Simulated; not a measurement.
Rock-salt TiN, treated with r²SCAN50 (PAW).

Input file:

Input:
```yaml
crystal:
  lattice:
    - [0.0, 2.0502073731, 2.0502073731]
    - [2.0502073731, 0.0, 2.0502073731]
    - [2.0502073731, 2.0502073731, 0.0]
  atoms:
    - { symbol: Ti, position: [0.0, 0.0, 0.0] }
    - { symbol: N, position: [0.5, 0.5, 0.5] }
basis:
  ecutwfc: 520
  ecutrho_ratio: 4
  xc_grid: 3
kpoints:
  mp_grid: { grid: [12, 12, 12] }
hamiltonian:
  xc: r2scan50
  dispersion: none
  pseudopotentials: { kind: paw }
scf:
  occupations: { method: fermi_dirac, width: 0.05 }
  convergence: { dr2_threshold: 0.0000000002 }
output:
  forces: true
  stress: true
  eigenvalues: true
```

Q: How many irreducible k-points, plane waves at Γ does the program set up, and what pressure does the run end with?

A: 72 irreducible k-points, 459 plane waves at Γ; P = 21.65 GPa, so the cell is compressed on average and its volume would grow at this level.

From the output:

```
WARN output.stress: scf.exx.energy_threshold = 1e-6 eV is looser than the 2e-8 eV advised for a stress under a hybrid functional (1e-8 eV for each atom of the …
Crystal: 2 atoms, lattice volume = 17.235 Å³
Basis set: ecut = 520 eV, 459 PW (Γ), exchange–correlation on 72×72×72 points (27 copies of the dense FFT grid, shifted against one another)
Bands: 13, of which v1, the nominal top of the filled ones, is band 9 counted from 1 (8 counted from 0)
Symmetry: 48 space group operations
Space group: Fm-3m (ITA 225), of the structure as read, at distance tolerance 2.6e-5 Å
k-points: 72 of 1728
Functional: x = r2scan, c = r2scan; τ floored in thin density (d = 2e-4 eV/Å³), warm-up for x = 0.5 r2scan + 0.5 exact, c = r2scan; τ floored in thin density (d = 2e-4 eV/Å³)
SCF iter   1: F=—  HF=-2892.825777 eV  |F-HF|=—  |Δ(HF+E_count)|=         —  Δρ=2.00e-2  dr2=7.13e-2  dr2_τ=1.80e-1
SCF iter   2: F=—  HF=-2892.926814 eV  |F-HF|=—  |Δ(HF+E_count)|=   1.01e-1  Δρ=7.15e-3  dr2=5.32e-3  dr2_τ=1.35e-3
  ...
SCF 1 converged in 10 iterations: F = -2892.928182 eV  dr2 = 1.70e-12
Crystal: 2 atoms, lattice volume = 17.235 Å³
Initial density: handed on by an earlier stage of this run
Functional: x = 0.5 r2scan + 0.5 exact, c = r2scan; τ floored in thin density (d = 2e-4 eV/Å³)
SCF 2 converged in 7 iterations: F = -2889.496783 eV  dr2 = 7.62e-11
Crystal: 2 atoms, lattice volume = 17.235 Å³
SCF 3 converged in 6 iterations: F = -2889.564684 eV  dr2 = 4.37e-11
Crystal: 2 atoms, lattice volume = 17.235 Å³
Crystal: 2 atoms, lattice volume = 17.235 Å³
SCF 5 converged in 22 iterations: F = -2889.570140 eV  dr2 = 6.16e-13
Crystal: 2 atoms, lattice volume = 17.235 Å³
SCF 6 converged in 6 iterations: F = -2889.570916 eV  dr2 = 1.00e-11
Crystal: 2 atoms, lattice volume = 17.235 Å³
Crystal: 2 atoms, lattice volume = 17.235 Å³
SCF 8 converged in 7 iterations: F = -2889.572737 eV  dr2 = 9.07e-11
Crystal: 2 atoms, lattice volume = 17.235 Å³
SCF iter   1: F=—  HF=-2889.572737 eV  |F-HF|=—  |Δ(HF+E_count)|=         —  Δρ=7.27e-7  dr2=1.01e-10  dr2_τ=1.28e-11
SCF iter   2: F=-2889.572737 eV  HF=-2889.572737 eV  |F-HF|=4.55e-13  |Δ(HF+E_count)|=  2.59e-11  Δρ=1.01e-7  dr2=7.24e-12  dr2_τ=2.07e-13
SCF 9 converged in 2 iterations: F = -2889.572737 eV  dr2 = 7.24e-12
Free energy (F): -2889.572737 eV
Internal energy: -2889.572696 eV  (E = F + TS)
E sigma→0 (E₀):  -2889.572717 eV
Fermi energy:    19.979518 eV
--- Forces (eV/Å), atoms counted from 1 ---
  atom   1  Ti     0.00000000    -0.00000000     0.00000000
  atom   2  N      0.00000000    -0.00000000    -0.00000000
--- Stress (GPa, compression-positive) ---
       21.651659      -0.000000       0.000000
        0.000000      21.651659       0.000000
       -0.000000       0.000000      21.651659
  P = ⅓ Tr σ = 21.6517 GPa (216.517 kbar)
```

The cell is one volume of an energy–volume scan, off the minimum.

The PAW data were made under PBE.

Note: the run has no spin polarisation, so it can have missed a magnetic state. Note: the run warned that the count of filled bands differs between k points.

Cost on a shared machine: very roughly 5 core-minutes.
